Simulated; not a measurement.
# HSiAl, singlet: how well a Morse curve fills in a stretch

Starting geometry (PBE0/def2-TZVP stationary point for this spin, which needn't be the lowest; state A''):

```yaml
atoms:
  - { symbol: Si, position_ang: [0.0000, -0.0660, 1.2777] }
  - { symbol: Al, position_ang: [0.0000, 0.0144, -1.3676] }
  - { symbol: H, position_ang: [0.0000, 1.4550, 1.0066] }
```

Atom H3 moves along the line of the distance Si1-H3, all else staying in place. Energies are in eV from the starting point at each level.

Basis 6-31G. Correlated methods freeze the noble-gas cores.

Full CI is exact within this basis and frozen core; it isn't the basis-set limit.

```csv
distance Si1-H3 (Å),full CI
1.237,1.322
1.359,0.463
1.545,0.000
1.664,-0.004
1.847,0.199
2.125,0.680
2.515,?
2.923,1.868
3.369,2.200
4.130,2.403
5.174,2.443
```

A Morse curve E(r) = E0 + De (1 − exp(−a (r − re)))² is laid through the three points about the minimum (1.545, 1.664, 1.847 Å), with E0 + De set to the last point:

| level | re (Å) | a (1/Å) | E0 (eV) | De (eV) | k = 2 De a² (eV/Å²) |
| --- | --- | --- | --- | --- | --- |
| full CI | 1.605 | 1.467 | -0.021 | 2.464 | 10.6 |

Problem. Use the full-CI fit to predict the withheld energy at 2.515 Å.

Solution. exp(−1.467 × (2.515 − 1.605)) = 0.2632; E = -0.021 + 2.464 × (1 − 0.2632)² = 1.317 eV. Full CI in 6-31G gives 1.348 eV, so the Morse form is 0.031 eV too low there (1.3 % of De). At the other points past the fit it misses by up to 0.11 eV (at 3.369 Å).

De here is the energy of pulling rigid fragments apart in this basis, without relaxation or zero-point terms. The set has no polarisation functions, so bonds come out too long and too weak, most of all with atoms from Na to Ar.

Run times: 268 timed runs behind this (inputs of 3 atoms) needed 0.54 s to 3.2 min of wall time each (median 7 s), on one thread of Arm Neoverse V1. Of these: PBE0/6-31G (21 runs), 1.2 to 12 s each; PBE/6-31G (10 runs), 8 to 14 s each. Launch command: `dft run in.yaml --threads 1 --pin off --events-out ev --progress --plain --max-ram 2393MiB`. Each time covers all that its run computed. The hosts were shared, so the times are rough. The program was a development build.
